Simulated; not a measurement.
System: rock-salt CaTe. Method: rVV10 (plane waves, PAW).

Run with plane-wave cutoff 520 eV, 10×10×10 k mesh, Fermi–Dirac smearing 0.01 eV, scalar-relativistic PAW data made under PBE.

Properties against volume:

```
V (Å³/atom)  P (GPa)  direct gap at Γ (eV)  smallest gap on the k mesh (eV)
-----------  -------  --------------------  -------------------------------
30.672          2.75                 2.843                            1.342
31.324          1.74                 2.863                            1.401
31.977          0.83                 2.881                            1.456
32.629          0.00                 2.896                            1.507
33.282         -0.74                 2.870                            1.554
33.935         -1.41                 2.770                            1.598
34.587         -2.02                 2.675                            1.639
```

The fundamental gap (1.51 eV at the equilibrium volume, with added k points) lies elsewhere than Γ–Γ.

Spin–orbit coupling is not included; with these elements it can move the gap by several tenths of an eV or more.
